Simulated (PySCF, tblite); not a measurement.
# CH₅B: bond homolysis, part 4 of 4

tblite 0.8.0 and PySCF 2.14.0. Atoms count from 0. The steps go on from the part before.

## Step 42: Single point (CH5B): HF/ma-def2-TZVP

Geometry: PBE0-D3(BJ)/def2-SVP.

What the job is given:

```
{"job": {"kind": "sp", "xc": "HF", "basis": "ma-def2-TZVP", "grid": 2}, "charge": 0, "multiplicity": 1}
B      0.875043     0.098955     0.002563
C     -0.663932    -0.098172    -0.071332
H      1.609360    -0.827560     0.268374
H      1.370975     1.196400    -0.131421
H     -0.979189     0.062177     0.983307
H     -0.994239    -1.114235    -0.331443
H     -1.206354     0.651198    -0.665553
```

Log:

```text
final grid: 49280 points
cycle   1  E = -65.4408046789  dE = -6.117e-02  |g| = 2.381e-01  |ddm| = 1.481e+00
cycle   2  E = -65.4639082829  dE = -2.310e-02  |g| = 6.061e-02  |ddm| = 2.549e-01
cycle   3  E = -65.4657860585  dE = -1.878e-03  |g| = 1.052e-02  |ddm| = 8.828e-02
cycle   4  E = -65.4658474942  dE = -6.144e-05  |g| = 2.359e-03  |ddm| = 1.461e-02
cycle   5  E = -65.4658514426  dE = -3.948e-06  |g| = 6.003e-04  |ddm| = 4.212e-03
cycle   6  E = -65.4658517450  dE = -3.023e-07  |g| = 1.199e-04  |ddm| = 1.480e-03
cycle   7  E = -65.4658517571  dE = -1.209e-08  |g| = 1.873e-05  |ddm| = 3.148e-04
cycle   8  E = -65.4658517573  dE = -2.218e-10  |g| = 4.934e-06  |ddm| = 3.445e-05
converged SCF energy = -65.4658517573
```

Run time: 0.22 s. Hardware: 1 thread of Intel Xeon 6975P-C, shared host.

## Step 43: Single point (CH₄B radical, B[CH2]): HF/ma-def2-TZVP

Geometry: PBE0-D3(BJ)/def2-SVP.

What the job is given:

```
{"job": {"kind": "sp", "xc": "HF", "basis": "ma-def2-TZVP", "grid": 2}, "charge": 0, "multiplicity": 2}
B      0.905317     0.100597    -0.025532
C     -0.582160    -0.133261    -0.301122
H      1.599823    -0.801814     0.383706
H      1.397653     1.189627    -0.214786
H     -1.044414    -1.127537    -0.284171
H     -1.281959     0.678296    -0.533951
```

Log:

```text
final grid: 43904 points
cycle   1  E = -64.8098869543  dE = -1.270e-01  |g| = 1.964e-01  |ddm| = 1.024e+00
cycle   2  E = -64.8427888073  dE = -3.290e-02  |g| = 7.297e-02  |ddm| = 1.954e-01
cycle   3  E = -64.8466525037  dE = -3.864e-03  |g| = 2.441e-02  |ddm| = 6.806e-02
cycle   4  E = -64.8475545250  dE = -9.020e-04  |g| = 1.003e-02  |ddm| = 3.402e-02
cycle   5  E = -64.8478188389  dE = -2.643e-04  |g| = 4.949e-03  |ddm| = 1.914e-02
cycle   6  E = -64.8478970769  dE = -7.824e-05  |g| = 1.255e-03  |ddm| = 1.466e-02
cycle   7  E = -64.8479005065  dE = -3.430e-06  |g| = 4.490e-04  |ddm| = 3.361e-03
cycle   8  E = -64.8479008798  dE = -3.734e-07  |g| = 1.901e-04  |ddm| = 8.607e-04
cycle   9  E = -64.8479009640  dE = -8.424e-08  |g| = 5.915e-05  |ddm| = 4.595e-04
cycle  10  E = -64.8479009723  dE = -8.283e-09  |g| = 1.326e-05  |ddm| = 1.655e-04
converged SCF energy = -64.8479009723
```

It took 0.36 s on 1 thread of Intel Xeon 6975P-C, shared host.

## Step 44: Single point (H radical): HF/ma-def2-TZVP

Geometry: atom.

What the job is given:

```
{"job": {"kind": "sp", "xc": "HF", "basis": "ma-def2-TZVP", "grid": 2}, "charge": 0, "multiplicity": 2}
H      0.000000     0.000000     0.000000
```

Log:

```text
final grid: 5376 points
cycle   1  E = -0.4906045571  dE = -1.680e-01  |g| = 7.206e-02  |ddm| = 4.060e-01
cycle   2  E = -0.4984224659  dE = -7.818e-03  |g| = 2.799e-02  |ddm| = 1.456e-01
cycle   3  E = -0.4998097920  dE = -1.387e-03  |g| = 1.957e-04  |ddm| = 9.027e-02
cycle   4  E = -0.4998098319  dE = -3.987e-08  |g| = 2.580e-05  |ddm| = 4.034e-04
cycle   5  E = -0.4998098322  dE = -3.155e-10  |g| = 2.727e-08  |ddm| = 4.123e-05
converged SCF energy = -0.4998098322
```

Wall time 0.02 s (1 thread of Intel Xeon 6975P-C, shared host).

## Step 45: Single point (BH₂ radical): HF/ma-def2-TZVP

Geometry: PBE0-D3(BJ)/def2-SVP.

What the job is given:

```
{"job": {"kind": "sp", "xc": "HF", "basis": "ma-def2-TZVP", "grid": 2}, "charge": 0, "multiplicity": 2}
B      0.951692     0.110828     0.002074
H      1.578023    -0.887178     0.255093
H      1.349006     1.239377    -0.142272
```

Log:

```text
final grid: 21952 points
cycle   1  E = -25.7221366004  dE = -2.190e-01  |g| = 1.555e-01  |ddm| = 7.632e-01
cycle   2  E = -25.7542750847  dE = -3.214e-02  |g| = 5.439e-02  |ddm| = 2.580e-01
cycle   3  E = -25.7589015799  dE = -4.626e-03  |g| = 2.148e-02  |ddm| = 9.310e-02
cycle   4  E = -25.7599607534  dE = -1.059e-03  |g| = 7.526e-03  |ddm| = 5.406e-02
cycle   5  E = -25.7600964000  dE = -1.356e-04  |g| = 2.544e-03  |ddm| = 1.947e-02
cycle   6  E = -25.7601113497  dE = -1.495e-05  |g| = 7.431e-04  |ddm| = 7.455e-03
cycle   7  E = -25.7601125329  dE = -1.183e-06  |g| = 1.821e-04  |ddm| = 1.982e-03
cycle   8  E = -25.7601126105  dE = -7.764e-08  |g| = 5.512e-05  |ddm| = 6.113e-04
cycle   9  E = -25.7601126183  dE = -7.828e-09  |g| = 1.186e-05  |ddm| = 2.033e-04
converged SCF energy = -25.7601126183
```

Wall time 0.07 s (1 thread of Intel Xeon 6975P-C, shared host).

## Step 46: Single point (CH3 radical): HF/ma-def2-TZVP

Geometry: PBE0-D3(BJ)/def2-SVP.

What the job is given:

```
{"job": {"kind": "sp", "xc": "HF", "basis": "ma-def2-TZVP", "grid": 2}, "charge": 0, "multiplicity": 2}
C     -0.955979    -0.122527    -0.032583
H     -0.880396     0.097932     1.032624
H     -0.877191    -1.152066    -0.383100
H     -1.109473     0.686498    -0.747340
```

Log:

```text
final grid: 27328 points
cycle   1  E = -39.5583734183  dE = -2.549e-01  |g| = 1.449e-01  |ddm| = 7.795e-01
cycle   2  E = -39.5744595121  dE = -1.609e-02  |g| = 5.387e-02  |ddm| = 1.185e-01
cycle   3  E = -39.5764576672  dE = -1.998e-03  |g| = 1.952e-02  |ddm| = 4.220e-02
cycle   4  E = -39.5769622318  dE = -5.046e-04  |g| = 8.681e-03  |ddm| = 2.324e-02
cycle   5  E = -39.5771244810  dE = -1.622e-04  |g| = 2.939e-03  |ddm| = 1.838e-02
cycle   6  E = -39.5771440120  dE = -1.953e-05  |g| = 6.798e-04  |ddm| = 7.466e-03
cycle   7  E = -39.5771449571  dE = -9.451e-07  |g| = 1.740e-04  |ddm| = 1.534e-03
cycle   8  E = -39.5771450166  dE = -5.951e-08  |g| = 2.626e-05  |ddm| = 4.520e-04
cycle   9  E = -39.5771450176  dE = -9.934e-10  |g| = 5.554e-06  |ddm| = 5.063e-05
converged SCF energy = -39.5771450176
```

Wall time 0.09 s (1 thread of Intel Xeon 6975P-C, shared host).

## Step 47: Single point (CH4B radical, [BH]C): HF/ma-def2-TZVP

Geometry: PBE0-D3(BJ)/def2-SVP.

What the job is given:

```
{"job": {"kind": "sp", "xc": "HF", "basis": "ma-def2-TZVP", "grid": 2}, "charge": 0, "multiplicity": 2}
B      0.805047     0.065923     0.265993
C     -0.654221    -0.081186    -0.207563
H      1.419252     1.085129     0.485583
H     -1.249749     0.122355     0.707728
H     -0.946385    -1.078521    -0.567584
H     -0.958284     0.687745    -0.939695
```

Log:

```text
final grid: 43904 points
cycle   1  E = -64.7822995129  dE =  1.223e-02  |g| = 1.825e-01  |ddm| = 1.151e+00
cycle   2  E = -64.8199246802  dE = -3.763e-02  |g| = 6.394e-02  |ddm| = 3.433e-01
cycle   3  E = -64.8262941276  dE = -6.369e-03  |g| = 2.211e-02  |ddm| = 1.440e-01
cycle   4  E = -64.8272144237  dE = -9.203e-04  |g| = 1.005e-02  |ddm| = 5.233e-02
cycle   5  E = -64.8274328193  dE = -2.184e-04  |g| = 4.385e-03  |ddm| = 2.724e-02
cycle   6  E = -64.8274751306  dE = -4.231e-05  |g| = 1.580e-03  |ddm| = 1.411e-02
cycle   7  E = -64.8274798767  dE = -4.746e-06  |g| = 5.686e-04  |ddm| = 4.538e-03
cycle   8  E = -64.8274806457  dE = -7.689e-07  |g| = 2.439e-04  |ddm| = 1.421e-03
cycle   9  E = -64.8274808834  dE = -2.378e-07  |g| = 1.289e-04  |ddm| = 7.916e-04
cycle  10  E = -64.8274809915  dE = -1.081e-07  |g| = 8.248e-05  |ddm| = 5.248e-04
cycle  11  E = -64.8274810512  dE = -5.964e-08  |g| = 5.302e-05  |ddm| = 4.147e-04
cycle  12  E = -64.8274810851  dE = -3.392e-08  |g| = 1.960e-05  |ddm| = 4.565e-04
cycle  13  E = -64.8274810887  dE = -3.610e-09  |g| = 6.610e-06  |ddm| = 1.698e-04
converged SCF energy = -64.8274810887
```

Run time: 0.4 s. Hardware: 1 thread of Intel Xeon 6975P-C, shared host.

## Step 48: Bond homolysis: HF/ma-def2-TZVP

This step combines the energies above: geometries from PBE0-D3(BJ)/def2-SVP, zero-point and thermal terms from PBE0-D3(BJ)/def2-SVP.

What the job is given:

```
{"job": {"kind": "bd", "cap": 8, "geom": {"xc": "PBE0", "basis": "def2-SVP", "d3": "d3bj", "grid": 1}, "hess": 1, "level": {"xc": "HF", "basis": "ma-def2-TZVP"}}, "charge": 0, "multiplicity": 1}
B      0.875043     0.098955     0.002563
C     -0.663932    -0.098172    -0.071332
H      1.609360    -0.827560     0.268374
H      1.370975     1.196400    -0.131421
H     -0.979189     0.062177     0.983307
H     -0.994239    -1.114235    -0.331443
H     -1.206354     0.651198    -0.665553
```

Output (the driver's rows laid out field by field):

```text
homolysis bond by bond, HF/ma-def2-TZVP // PBE0-D3(BJ)/def2-SVP

row 1
  atoms                   1 4
  elements                C H
  length                  1.1124
  fragments               formula CH4B, charge 0, multiplicity 2, smiles B[CH2], kept yes, pieces 1, point_group C2, largest_spin C 0.935; formula H, charge 0, multiplicity 2, smiles [H], kept yes, pieces 1
  electronic              310.18
  zero_kelvin             277.51
  enthalpy                283.56
  free_energy             250.05

row 2
  atoms                   0 1
  elements                B C
  length                  1.5533
  fragments               formula BH2, charge 0, multiplicity 2, smiles [BH2], kept yes, pieces 1, point_group C2v, largest_spin B 1.028; formula CH3, charge 0, multiplicity 2, smiles [CH3], kept yes, pieces 1, point_group D3h, largest_spin C 1.16
  electronic              337.62
  zero_kelvin             307.4
  enthalpy                315.35
  free_energy             272.83

row 3
  atoms                   0 2
  elements                B H
  length                  1.2117
  fragments               formula CH4B, charge 0, multiplicity 2, smiles [BH]C, kept yes, pieces 1, point_group C1, largest_spin B 0.988; formula H, charge 0, multiplicity 2, smiles [H], kept yes, pieces 1
  electronic              363.79
  zero_kelvin             334.44
  enthalpy                340.28
  free_energy             305.9
```

Wall time 1.5 s (1 thread of Intel Xeon 6975P-C, shared host).

Dissociation energies (kJ/mol, gas phase, 298 K for the thermal columns):

```
 bond      fragments  electronic  enthalpy  free energy
C1–H4   B[CH2] + [H]       310.2     283.6        250.1
B0–C1  [BH2] + [CH3]       337.6     315.4        272.8
B0–H2    [BH]C + [H]       363.8     340.3        305.9
```

## Step 49: Summary of results

This closing draws on all 4 parts.

| quantity | value |
| --- | --- |
| strongest single infrared mode (GFN2-xTB) | 882 cm⁻¹, 252 km/mol |
| zero-point energy (GFN2-xTB) | 34.6 kcal/mol |
| point group | Cs |
| rotational constants (main isotopes) | 94.42, 21.54, 19.63 GHz |
| bond enthalpy (ΔH), C1–H4 (M06-2X/def2-TZVP) | 386.6 kJ/mol |
| bond enthalpy (ΔH), B0–C1 (M06-2X/def2-TZVP) | 440.0 kJ/mol |
| bond enthalpy (ΔH), B0–H2 (M06-2X/def2-TZVP) | 428.7 kJ/mol |
| bond enthalpy (ΔH), C1–H4 (CCSD(T)/ma-def2-TZVP) | 382.8 kJ/mol |
| bond enthalpy (ΔH), B0–C1 (CCSD(T)/ma-def2-TZVP) | 429.8 kJ/mol |
| bond enthalpy (ΔH), C1–H4 (MP2/ma-def2-TZVP) | 380.9 kJ/mol |
| bond enthalpy (ΔH), B0–C1 (MP2/ma-def2-TZVP) | 439.6 kJ/mol |
| bond enthalpy (ΔH), C1–H4 (HF/ma-def2-TZVP) | 283.6 kJ/mol |
| bond enthalpy (ΔH), B0–C1 (HF/ma-def2-TZVP) | 315.4 kJ/mol |

What this shows: No mode is imaginary among the 15: a minimum at this level. The strongest single mode, at 882 cm⁻¹, moves mainly B0, H3 and H2. GFN2-xTB is a fitted tight-binding method: band positions and strengths are rough. Its intensities can rank the bands wrongly. The optimisation took 3 steps and gained 0.062 eV; among the close pairs (by a distance rule), B0–H3 changed most, from 1.170 to 1.212 Å (PBE0/def2-SVP). At M06-2X/def2-TZVP the bond enthalpy (ΔH) runs from 386.6 kJ/mol (C1–H4) to 440.0 kJ/mol (B0–C1). At CCSD(T)/ma-def2-TZVP the bond enthalpy (ΔH) runs from 382.8 kJ/mol (C1–H4) to 429.8 kJ/mol (B0–C1). At MP2/ma-def2-TZVP the bond enthalpy (ΔH) runs from 380.9 kJ/mol (C1–H4) to 439.6 kJ/mol (B0–C1). At HF/ma-def2-TZVP the bond enthalpy (ΔH) runs from 283.6 kJ/mol (C1–H4) to 340.3 kJ/mol (B0–H2). Hartree-Fock lacks correlation, so its bond and fragment energies are far off.
